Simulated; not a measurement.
Results of dielectric-dependent PBE hybrid (plane waves, PAW) for rock-salt MgS.

Numerical settings: plane-wave cutoff 460 eV, 8×8×8 k mesh, Fermi–Dirac smearing 0.01 eV, exact-exchange fraction 0.185 as found, scalar-relativistic PAW data made under PBE.

The cell has the measured lattice: a = 5.2033 Å, b = 5.2033 Å, c = 5.2033 Å, α = 90.00°, β = 90.00°, γ = 90.00°.

Estimate the band gap, smallest direct gap on the k points sampled and width of the whole s-p valence band that the calculation returns.


- band gap: 4.06 eV (on the SCF k mesh) (indirect)
- smallest direct gap on the k points sampled: 5.04 eV
- width of the whole s-p valence band: 13.67 eV

Note: cell and atoms aren't relaxed at this level.

The computed numbers hold no vibrational or temperature effects.

Cost on a shared machine: around 60 core-seconds (rough).
